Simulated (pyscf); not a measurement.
## Insertion: F–CH=CH–F (SMILES FC=CF) + F–C:–F (SMILES F[C]F) [singlet] → F–CH=C(F)–CH(F)–F (SMILES FC=C(F)C(F)F)

Gas phase, singlet surface, charge 0. Bonds broken: C2–H5. Bonds formed: C2–C8, H5–C8. PySCF, gas phase, ωB97X-D3(BJ)/def2-SVP geometries.

Transition state (Å):

```xyz
9

F      0.7828     1.6398     0.5861
C      0.0476     0.5887     0.2265
C      0.5616    -0.6342     0.1380
F     -0.2133    -1.6639    -0.2116
H     -1.2478     0.9131    -0.3550
H      1.6100    -0.8944     0.3241
F     -2.3402    -0.1768     1.1484
C     -2.0080     0.9444     0.5556
F     -1.8469     1.8874     1.4537
```

One imaginary mode, 1548i cm⁻¹; descent along it reached the two sides named.

| bond | change | reactant side (Å) | saddle | product side |
|---|---|---|---|---|
| C2–H5 | breaks | 1.093 | 1.457 | 2.161 |
| C2–C8 | forms | 4.3 | 2.112 | 1.505 |
| H5–C8 | forms | 3.2 | 1.187 | 1.105 |

The reactant is the trans (E) alkene, and the saddle keeps its two fluorines trans, which leads to the E product. The reaction energies and reverse barriers below are instead taken to the Z isomer of the product (the fluorines on the double bond cis), so they also contain the E–Z energy difference.

Electronic energies relative to the separated reactants (kcal/mol):

```tsv
level	barrier	reaction energy	reverse barrier
ωB97X-D3(BJ)/def2-TZVP	41.4	-59.7	101.1
PBE/def2-TZVP	27.8	-59.5	87.4
r²SCAN/def2-TZVP	29.3	-62.7	92.0
B3LYP-D3(BJ)/def2-TZVP	36.0	-58.8	94.7
PBE0-D3(BJ)/def2-TZVP	32.9	-64.0	97.0
M06-2X/def2-TZVP	39.7	-61.0	100.7
ωB97M-D3(BJ)/def2-TZVP	41.6	-56.8	98.3
HF/def2-TZVP	64.7	-51.7	116.4
```

With ωB97M-D3(BJ)/def2-TZVP energies and thermal terms (ideal gas, 1 atm, RRHO with modes under 100 cm⁻¹ raised to 100, one conformer, R ln 2 for chiral ones without a mode under 150 cm⁻¹), in kcal/mol:

```
T (K)   ΔH‡   ΔG‡     ΔH     ΔG
-----  ----  ----  -----  -----
298    41.1  52.1  -53.3  -41.3
600    41.6  63.0  -53.0  -29.2
900    42.3  73.5  -52.2  -17.5
1200   43.0  83.8  -51.3   -6.0
```

The same reactants have a lower exit, to cyclic C₃H₂F₄ (SMILES FC1C(F)C1(F)F) (barrier +13.8 kcal/mol at ωB97M-D3(BJ)/def2-TZVP, against +41.6 kcal/mol here). The closed-shell solution at that lower saddle is unstable, so an unrestricted calculation may put its barrier lower still. F–CH=CH–F lies 11.0 kcal/mol over its isomer H₂C=C(F)–F (electronic energy, ωB97M-D3(BJ)/def2-TZVP). This is the saddle that the search found; another between the same sides may lie lower.
